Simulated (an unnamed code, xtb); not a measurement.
Highest harmonic wavenumber: GFN2-xTB against B3LYP (VWN5) for 6 period-3 main-group species (cm⁻¹; each level at its own relaxed geometries; xtb for GFN2-xTB; the unnamed code for the rest; where no basis is named, def2-TZVP; DFT functionals carry a dispersion term only where D3 is named).

```csv
species,quantity,GFN2-xTB,PBE,B3LYP (VWN5),GFN2-xTB − B3LYP (VWN5)
"SiCl4, singlet",highest mode,512,596,601,-89
"AlF2Cl, singlet",highest mode,838,911,940,-102
"SiFCl3, singlet",highest mode,807,897,926,-120
"BCl3, singlet",highest mode,724,938,942,-218
"SiF4, singlet",highest mode,1018,985,1017,+1
"SiOCl2, singlet",highest mode,1414,1217,1265,+149
```

Over these rows GFN2-xTB lies above B3LYP (VWN5) in 2 and below it in 4. Mean signed difference -63.1 cm⁻¹ (median -95.6), mean absolute 113.2 cm⁻¹. Range: -218 (BCl3, singlet) to +149 (SiOCl2, singlet); nearest: SiF4, singlet.

Modes are matched by rank, not by symmetry. B3LYP (VWN5) is itself an approximate functional, so these are differences between two approximations. How the rows were picked: each rests on the lowest structure that B3LYP (VWN5) found for a species, here main-group singlets alone with hydrogen on one element at most, and only if it has the bonds drawn (isomer and cluster sets apart). 7 such values of this class stand on points that pass the checks (modes over 15 cm⁻¹, clear bonding, no singlet with degenerate open orbitals and, where defined, T1 under 0.022 for singlets or 0.03 for open shells and <S²> within 0.1 of the pure value); species with a large T1 in CCSD(T) are not taken. For 6 of them GFN2-xTB reaches like points (same bonds, angles within 12°, torsions within 30°, angle sums at three-coordinate atoms within 8°) that pass too; the other 1 are left out, so the spread may be understated. All of them are shown. Differences are taken before rounding.
